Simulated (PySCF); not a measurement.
Bonds broken one at a time in the series cyclopropyl-X. Gas-phase values, no solvent. One relaxed conformer stands for each flexible species; it need not be the lowest. Strings in code marks are SMILES.

Calculation: PBE-D3(BJ)/def2-TZVP // TPSSh-D3(BJ)/def2-TZVP in PySCF. 

A: radical fragment (`[GeH3]`)
B: whole molecule (`BrC1CC1`)
C: whole molecule (`[GeH3][CH]1CC1`)
D: radical fragment (`[SH]`)
E: radical fragment (`[CH]=O`)
F: whole molecule (`FC1CC1`)

Q: A design calls for the highest dipole moment in this set. Which member fits?

A: B (1.95 D); next is F (1.66 D).
